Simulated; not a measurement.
## Pulling the pair apart

The pair of NH3 (SMILES N, atoms 1–4) and CH2F2 (SMILES FCF, atoms 5–9), both closed shells, in one local arrangement (a lower one may exist), relaxed at PBE0-D4/def2-TZVP:

| atom | x (Å) | y (Å) | z (Å) |
| --- | --- | --- | --- |
| N1 | 0.0222 | -0.0201 | -1.8047 |
| H2 | 0.7597 | -0.2978 | -2.4408 |
| H3 | -0.7934 | -0.5752 | -2.0347 |
| H4 | -0.2066 | 0.9435 | -2.0176 |
| F5 | -0.1300 | 1.2562 | 1.9541 |
| C6 | 0.1096 | -0.0381 | 1.6222 |
| F7 | -0.9744 | -0.7729 | 1.9796 |
| H8 | 0.2447 | -0.1075 | 0.5391 |
| H9 | 0.9682 | -0.3882 | 2.2027 |

CH2F2 is shifted rigidly along the line between the mean atom positions of the two fragments (negative: closer). Counterpoise interaction energies in kJ/mol. Computed with an electronic-structure code (basis: def2-TZVPPD); correlated methods freeze the cores.

```tsv
shift (Å)	r2SCAN-D4	PBE0-D4	wB97M-V
-0.24	-8.2	-11.2	-8.9
-0.12	-10.3	-13.0	-11.2
0.00	-11.2	-13.7	-12.2
0.12	-11.3	-13.6	-12.4
0.28	-10.7	-12.7	-11.8
0.59	-8.8	-10.4	-9.7
1.18	-5.4	-6.3	-6.0
2.36	-2.2	-2.5	-2.4
```

Problem. What does CCSD(T) give at these shifts? (Judge from chemistry; the value comes from the calculation.)

Solution. By the calculation: -7.7, -10.2, -11.4, -11.7, -11.3, -9.5, -5.9, -2.4 kJ/mol. For zero shift, CCSD(T) at an estimated basis limit (MP2 extrapolated from triple and quadruple zeta, plus CCSD(T) − MP2 in triple zeta) gives -12.4 kJ/mol. These are counterpoise interaction energies, counted from the two frozen fragments.

T1 diagnostic: at most 0.012.

For scale, one of the runs: CCSD(T)/def2-TZVPPD, 239 basis functions, launched by `dft run in.yaml --threads 4 --pin off --events-out ev --progress --plain --max-ram 9574MiB`. The run took 2.1 min on 4 CPU threads of an Arm Neoverse V1 (shared host), with 4.9 GiB of host memory at its peak.
